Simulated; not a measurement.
1T (CdI2-type) ZrSe₂ was calculated with r²SCAN+rVV10 (plane waves, PAW).

Numerical settings: plane-wave cutoff 600 eV, 12×12×6 k mesh (along the axes of the cell as run), scalar-relativistic PAW data made under PBE.

Cell (relaxed at this level):

```cif
data_Se2Zr
_chemical_formula_sum 'Zr1 Se2'
_space_group_name_H-M_alt 'P 1'
_space_group_IT_number 1
_cell_length_a 3.78824
_cell_length_b 3.78824
_cell_length_c 6.18343
_cell_angle_alpha 90.000
_cell_angle_beta 90.000
_cell_angle_gamma 120.000
loop_
_space_group_symop_operation_xyz
  'x, y, z'
loop_
_atom_site_label
_atom_site_type_symbol
_atom_site_fract_x
_atom_site_fract_y
_atom_site_fract_z
_atom_site_occupancy
Zr1 Zr 0.00000 0.00000 0.00000 1
Se1 Se 0.33333 0.66667 0.25368 1
Se2 Se 0.66667 0.33333 0.74632 1
```

Problem. Give the computed elastic constant C12, elastic constant C11, elastic constant C13, elastic constant C44, polycrystal shear modulus (Hill average), elastic constant C33 and elastic constant C66.

Solution. 
* **elastic constant C12**: 24.5 GPa
* **elastic constant C11**: 118 GPa
* **elastic constant C13**: 8.94 GPa
* **elastic constant C44**: 11.3 GPa
* **polycrystal shear modulus (Hill average)**: 23.9 GPa
* **elastic constant C33**: 37.8 GPa
* **elastic constant C66**: 46.8 GPa

Elastic constants are with the ions relaxed.
